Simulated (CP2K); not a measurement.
**A workflow on C2H5FS2 (SMILES CC(F)SS)**

Aim: a structure relaxation (singlet C2H5FS2, GFN1-xTB), then energy and forces (doublet [C2H5FS2]−, GFN1-xTB), then a structure relaxation (doublet [C2H5FS2]−, GFN1-xTB), then energy and gradient (singlet C2H5FS2, GFN1-xTB) of C2H5FS2. 

The calculation is run with CP2K 2026.2.

4 further runs of the same task are left out: 1 that didn't finish, 3 set aside as unsound or not needed.

### Step 1. The structure to begin with

The species is C2H5FS2 (10 atoms), meant as a singlet with charge 0. SMILES: `CC(F)SS`. Geometry: relaxed at GFN2-xTB. This is one conformer, not always the lowest. The run starts from this shape.

Bond lengths: C1–C2 1.510 Å, C2–F3 1.369 Å, C2–S4 1.845 Å, S4–S5 2.033 Å, C1–H6 1.089 Å, C1–H7 1.086 Å, C1–H8 1.088 Å, C2–H9 1.095 Å, S5–H10 1.340 Å. Some angles: C1–C2–F3 110.5°, C1–C2–S4 113.0°, F3–C2–S4 109.0°, C2–S4–S5 103.4°, C1–C2–H9 113.0°, F3–C2–H9 107.1°, S4–C2–H9 103.8°, C2–C1–H6 110.2°, C2–C1–H7 109.6°, C2–C1–H8 109.5°.

### Step 2. A structure relaxation at GFN1-xTB (run 1)

molecule.xyz reads:

```xyz
10

C     -0.560730     0.101940     1.080840
C      0.173920    -0.819430     0.137100
F      1.527440    -0.677260     0.283870
S     -0.271910    -0.544430    -1.632210
S      0.051400     1.445860    -1.894880
H     -0.339570     1.140650     0.840650
H     -1.630380    -0.065720     0.994360
H     -0.242670    -0.095890     2.102420
H     -0.058760    -1.876260     0.303800
H      1.351270     1.390520    -2.215970
```

gas.inp reads:

```
&GLOBAL
  PROJECT gas
  RUN_TYPE GEO_OPT
  PRINT_LEVEL LOW
&END

&FORCE_EVAL
  METHOD Quickstep
  &DFT
    CHARGE 0
    MULTIPLICITY 1
    &QS
      METHOD XTB
      EPS_DEFAULT 1.0E-10
      &XTB
        GFN_TYPE TBLITE
        &TBLITE
          METHOD GFN1
        &END
        CHECK_ATOMIC_CHARGES F
      &END
    &END
    &POISSON
      PERIODIC NONE
      POISSON_SOLVER ANALYTIC
    &END
    &SCF
      SCF_GUESS ATOMIC
      EPS_SCF 1.0E-07
      MAX_SCF 150
      ADDED_MOS 2
      &DIAGONALIZATION
        ALGORITHM STANDARD
      &END
      &MIXING
        METHOD DIRECT_P_MIXING
        ALPHA 0.4
      &END
      &SMEAR ON
        METHOD FERMI_DIRAC
        ELECTRONIC_TEMPERATURE [K] 300
      &END
    &END
    &PRINT
      &MOMENTS
        PERIODIC F
        REFERENCE COM
        MAX_MOMENT 1
      &END
      &MULLIKEN OFF
      &END
      &HIRSHFELD OFF
      &END
    &END
  &END
  &SUBSYS
    &CELL
      ABC [angstrom] 11.2 11.3 12.3
      PERIODIC NONE
    &END
    &TOPOLOGY
      COORD_FILE_NAME molecule.xyz
      COORD_FILE_FORMAT XYZ
      &CENTER_COORDINATES
      &END
    &END
  &END
&END

&MOTION
  &GEO_OPT
    OPTIMIZER LBFGS
    MAX_ITER 100
    MAX_FORCE 4.5E-04
    RMS_FORCE 3.0E-04
  &END
  &PRINT
    &TRAJECTORY
      &EACH
        GEO_OPT 1
      &END
    &END
    &FORCES ON
      &EACH
        GEO_OPT 1
      &END
    &END
    &RESTART OFF
    &END
    &RESTART_HISTORY OFF
    &END
  &END
&END
```

Launch:

```bash
$ OMP_NUM_THREADS=1 cp2k.psmp -i gas.inp -o gas.out
```

The program printed:

```text
CP2K| version string:                                       CP2K version 2026.2
 CP2K| Input file name                                                   gas.inp

 GLOBAL| Basis set file name                                           BASIS_SET
 GLOBAL| Potential file name                                           POTENTIAL
 GLOBAL| Coordinate file name                                       molecule.xyz
 GLOBAL| Method name                                                        CP2K
 GLOBAL| Project name                                                        gas
 GLOBAL| Run type                                                        GEO_OPT
 GLOBAL| FFT library                                                       FFTW3
 GLOBAL| Diagonalization library                                       ScaLAPACK
 GLOBAL| Global print level                                                  LOW
 GLOBAL| Total number of message passing processes                             1
 GLOBAL| Number of threads for this process                                    1
 GLOBAL| CPU model name                                                  UNKNOWN

 GENERATE|  Preliminary Number of Bonds generated:                             0
 GENERATE|  Achieved consistency in connectivity generation.

                  #####   #####        #     #   #     #       #
                 #     # #     #      #    ##### #     #   # #####  ####
                 #     # #           #       #   ###   #       #   #    #
                 #     #  #####     #        #   #  #  #   #   #   ######
                 #   # #       #   #         #   #   # #   #   #   #
                 #    #  #     #  #          #   #  #  # # #   #    #   #
                  #### #  #####  #           #   ###   ##  #   #     ###

                                   GFN1-xTB
                                 Version 0.0

 TOTAL NUMBERS AND MAXIMUM NUMBERS

  Total number of            - Atomic kinds:                                   4
                             - Atoms:                                         10
                             - Shell sets:                                    22
                             - Shells:                                        22
                             - Primitive Cartesian functions:                123
                             - Cartesian basis functions:                     42
                             - Spherical basis functions:                     40

  Maximum angular momentum of the orbital basis functions:                     2

 SCF PARAMETERS         Density guess:                                    ATOMIC
                        --------------------------------------------------------
                        max_scf:                                             150
                        max_scf_history:                                       0
                        max_diis:                                              4
                        --------------------------------------------------------
                        eps_scf:                                        1.00E-07
                        eps_scf_history:                                0.00E+00
                        eps_diis:                                       1.00E-01
                        eps_eigval:                                     1.00E-05
                        --------------------------------------------------------
                        level_shift [a.u.]:                             0.000000
                        added MOs                                        24    0
                        --------------------------------------------------------
                        Mixing method:                           DIRECT_P_MIXING
                        --------------------------------------------------------
                        Smear method:                                FERMI_DIRAC
                        Electronic temperature [K]:                        300.0
                        Electronic temperature [a.u.]:                  9.50E-04
                        Accuracy threshold:                             1.00E-10
                        --------------------------------------------------------
                        No outer SCF

 *******************************************************************************
 ***                     STARTING GEOMETRY OPTIMIZATION                      ***
 ***                                 L-BFGS                                  ***
 *******************************************************************************

 L-BFGS| RUNNING THE L-BFGS-B CODE
 L-BFGS| Machine precision = 2.220D-16

 L-BFGS| N =           30    M =            5
 L-BFGS| This problem is unconstrained.

 L-BFGS| At X0         0 variables are exactly at the bounds

 --------------------------
 OPTIMIZATION STEP:      1
 --------------------------

 Extrapolation method: initial_guess

 Number of electrons:                                                         32
 Number of occupied orbitals:                                                 16
 Number of molecular orbitals:                                                40

 Number of orbital functions:                                                 40
 Number of independent orbital functions:                                     40

 SCF WAVEFUNCTION OPTIMIZATION

[... 16 lines left out ...]
  *** SCF run converged in    13 steps ***
[... 7 lines left out ...]
  Electronic entropic energy:                                  -0.00000000000000
[... 7 lines left out ...]
 TB_DIPOLE| Moment [a.u.]          -0.43209059       0.04238303       0.10445293
[... 38 lines left out ...]
  Repulsive potential energy:                                   0.48388176955331
[... 7 lines left out ...]
  Total energy:                                               -18.98711760587510
[... 6 lines left out ...]
 TB_DIPOLE| Derivative [a.u.]       0.00000000       0.00000000       0.00000000
[... 34 lines left out ...]
  Self-consistent dispersion energy:                            0.00000000000000
[... 8 lines left out ...]
 TB_DIPOLE| Dipole type                                             non-periodic
[... 31 lines left out ...]
  *** SCF run converged in    10 steps ***
[... 7 lines left out ...]
  Electronic entropic energy:                                  -0.00000000000000
[... 7 lines left out ...]
 TB_DIPOLE| Moment [a.u.]          -0.43372248       0.03683048       0.07761068
[... 20 lines left out ...]
 OPT| Convergence limit for RMS step size                           0.0015000000
[... 27 lines left out ...]
  Step     Update method      Time    Convergence         Total energy    Change
[... 17 lines left out ...]
  Non-self consistent dispersion energy:                       -0.00385565932202
[... 8 lines left out ...]
 TB_DIPOLE| Ref. Point [Bohr]      10.95777485      11.21706704      10.19913978
[... 18 lines left out ...]
 OPT| Maximum step size is converged                                          NO
[... 11 lines left out ...]
 OPT| RMS gradient is converged                                               NO
[... 34 lines left out ...]
  Self-consistent dispersion energy:                            0.00000000000000
[... 8 lines left out ...]
 TB_DIPOLE| Dipole type                                             non-periodic
[... 18 lines left out ...]
 OPT| Convergence limit for maximum step size                       0.0030000000
[... 11 lines left out ...]
 OPT| Convergence limit for RMS gradient                            0.0003000000
[... 34 lines left out ...]
  Electrostatic energy:                                         0.02559423232013
[... 7 lines left out ...]
  Total energy (extrapolated to T->0):                        -19.46649836054488
[... 14 lines left out ...]
 OPT| Total energy [hartree]                                      -19.4664983605
[... 14 lines left out ...]
 OPT| Maximum gradient is converged                                           NO
[... 37 lines left out ...]
  Repulsive potential energy:                                   0.11025448357436
[... 7 lines left out ...]
  Total energy:                                               -19.46651955311353
[... 6 lines left out ...]
 TB_DIPOLE| Derivative [a.u.]       0.00000000       0.00000000       0.00000000
[... 22 lines left out ...]
 OPT| Convergence limit for maximum gradient                        0.0004500000
[... 37 lines left out ...]
  Core Hamiltonian energy:                                    -19.59818772413270
[... 6 lines left out ...]
  Fermi energy:                                                -0.28182749926857
[... 7 lines left out ...]
 TB_DIPOLE| Moment [Debye]         -1.08794031       0.07108810       0.17396670
[... 20 lines left out ...]
 OPT| RMS step size is converged                                              NO
[... 38 lines left out ...]
  *** SCF run converged in     9 steps ***
[... 7 lines left out ...]
  Electronic entropic energy:                                  -0.00000000000000
[... 7 lines left out ...]
 TB_DIPOLE| Moment [a.u.]          -0.43294088       0.02885703       0.06816064
[... 20 lines left out ...]
 OPT| Convergence limit for RMS step size                           0.0015000000
[... 27 lines left out ...]
  Step     Update method      Time    Convergence         Total energy    Change
[... 16 lines left out ...]
  Non-self consistent dispersion energy:                       -0.00386068495677
[... 1 line left out ...]
  Electronic entropic energy:                                  -0.00000000000000
  Fermi energy:                                                -0.28189748432581

  Total energy:                                               -19.46654563546094
  Total energy (extrapolated to T->0):                        -19.46654563546094

 TB_DIPOLE| Dipole type                                             non-periodic
 TB_DIPOLE| Ref. Point [Bohr]      10.95619446      11.21861408      10.20111709
 TB_DIPOLE| Moment [a.u.]          -0.43357497       0.02917388       0.06857386
 TB_DIPOLE| Moment [Debye]         -1.10203754       0.07415259       0.17429736
 TB_DIPOLE| Derivative [a.u.]       0.00000000       0.00000000       0.00000000

 ENERGY| Total FORCE_EVAL ( QS ) energy [hartree]            -19.466545635460939

 L-BFGS| At iterate    8    f= -1.94665D+01    |proj g|=  3.51382D-04

 OPT| **************************************************************************
 OPT| Step number                                                              8
 OPT| Optimization method                                                  LBFGS
 OPT| Total energy [hartree]                                      -19.4665456355
 OPT| Effective energy change [hartree]                            -0.0000027747
 OPT| Decrease in energy                                                     YES
 OPT| Used time [s]                                                        0.035
 OPT|
 OPT| Maximum step size                                             0.0012333954
 OPT| Convergence limit for maximum step size                       0.0030000000
 OPT| Maximum step size is converged                                         YES
 OPT|
 OPT| RMS step size                                                 0.0006484366
 OPT| Convergence limit for RMS step size                           0.0015000000
 OPT| RMS step size is converged                                             YES
 OPT|
 OPT| Maximum gradient                                              0.0003513818
 OPT| Convergence limit for maximum gradient                        0.0004500000
 OPT| Maximum gradient is converged                                          YES
 OPT|
 OPT| RMS gradient                                                  0.0001687842
 OPT| Convergence limit for RMS gradient                            0.0003000000
 OPT| RMS gradient is converged                                              YES
 OPT| **************************************************************************
 OPT| Estimated peak process memory after this step [MiB]                    144

 *******************************************************************************
 ***                    GEOMETRY OPTIMIZATION COMPLETED                      ***
 *******************************************************************************

 write_final_structure: Optimization converged, writing XYZ file gladly:
  gas-FINAL-1_8.xyz

 write_final_structure: Optimization converged, writing CIF file gladly:
  gas-FINAL-1_8.cif

 write_final_structure: Done!

                    Reevaluating energy at the minimum

 Extrapolation method: ASPC

 Number of electrons:                                                         32
 Number of occupied orbitals:                                                 16
 Number of molecular orbitals:                                                40

 Number of orbital functions:                                                 40
 Number of independent orbital functions:                                     40

 SCF WAVEFUNCTION OPTIMIZATION

  Step     Update method      Time    Convergence         Total energy    Change
  ------------------------------------------------------------------------------
     1 TBLite/Diag 0.40E+00    0.0     4.9113E-09       -19.4665456355 -1.95E+01

  *** SCF run converged in     1 steps ***

  Core Hamiltonian energy:                                    -19.59831141875677
  Repulsive potential energy:                                   0.10997476728906
  Electrostatic energy:                                         0.02565170096352
  Self-consistent dispersion energy:                            0.00000000000000
  Non-self consistent dispersion energy:                       -0.00386068495677
  Correction for halogen bonding:                               0.00000000000000
  Electronic entropic energy:                                  -0.00000000000000
  Fermi energy:                                                -0.28189748362544

  Total energy:                                               -19.46654563546096
  Total energy (extrapolated to T->0):                        -19.46654563546096

 TB_DIPOLE| Dipole type                                             non-periodic
 TB_DIPOLE| Ref. Point [Bohr]      10.95619446      11.21861408      10.20111709
 TB_DIPOLE| Moment [a.u.]          -0.43357495       0.02917388       0.06857386
 TB_DIPOLE| Moment [Debye]         -1.10203750       0.07415260       0.17429735
 TB_DIPOLE| Derivative [a.u.]       0.00000000       0.00000000       0.00000000

 ENERGY| Total FORCE_EVAL ( QS ) energy [hartree]            -19.466545635460960

 MEMORY| Estimated peak process memory [MiB]                                 144

 -------------------------------------------------------------------------------
 -                                                                             -
 -                                T I M I N G                                  -
 -                                                                             -
 -------------------------------------------------------------------------------
 SUBROUTINE                       CALLS  ASD         SELF TIME        TOTAL TIME
                                MAXIMUM       AVERAGE  MAXIMUM  AVERAGE  MAXIMUM
 CP2K                                 1  1.0    0.004    0.004    0.464    0.464
 cp_geo_opt                           1  2.0    0.000    0.000    0.451    0.451
 geoopt_lbfgs                         1  3.0    0.000    0.000    0.451    0.451
 cp_eval_at                          12  4.9    0.002    0.002    0.446    0.446
 cp_opt_gopt_step                     8  4.0    0.002    0.002    0.439    0.439
 qs_forces                           11  6.0    0.001    0.001    0.433    0.433
 qs_energies                         12  6.8    0.001    0.001    0.361    0.361
 scf_env_do_scf                      12  7.8    0.000    0.000    0.265    0.265
 scf_env_do_scf_inner_loop          110  9.0    0.015    0.015    0.264    0.264
 qs_scf_new_mos                     110 10.0    0.002    0.002    0.215    0.215
 cp_dbcsr_plus_fm_fm_t              133 11.8    0.002    0.002    0.128    0.128
 calculate_dm_sparse                122 11.0    0.001    0.001    0.119    0.119
 dbcsr_multiply_generic             178 12.9    0.007    0.007    0.114    0.114
 init_scf_run                        12  7.8    0.000    0.000    0.062    0.062
 scf_env_initial_rho_setup           12  8.8    0.000    0.000    0.058    0.058
 -------------------------------------------------------------------------------

 -------------------------------------------------------------------------------
```

It took 0.85 s on 1 thread of Arm Neoverse N1, shared host; peak memory 0.14 GiB.

Steps, from the record of the run:

| step | energy from the first frame kept (eV) | largest force (eV/Å) |
| --- | --- | --- |
| 1 | 0.0000 | 0.1946 |
| 2 | -0.0011 | 0.1137 |
| 3 | -0.0016 | 0.0721 |
| 4 | -0.0026 | 0.0584 |
| 5 | -0.0032 | 0.0887 |
| 6 | -0.0033 | 0.1367 |
| 7 | -0.0038 | 0.0268 |
| 8 | -0.0039 | 0.0229 |
| 9 | -0.0039 | 0.0229 |

After the run. Bond lengths: C1–C2 1.513 Å, C2–F3 1.373 Å, C2–S4 1.808 Å, S4–S5 2.052 Å, C1–H6 1.090 Å, C1–H7 1.089 Å, C1–H8 1.090 Å, C2–H9 1.097 Å, S5–H10 1.331 Å. Some angles: C1–C2–F3 108.1°, C1–C2–S4 114.5°, F3–C2–S4 109.9°, C2–S4–S5 103.2°, C1–C2–H9 112.0°, F3–C2–H9 106.6°, S4–C2–H9 105.6°, C2–C1–H6 109.5°, C2–C1–H7 109.6°, C2–C1–H8 109.7°.

[end of part 1 of 2]
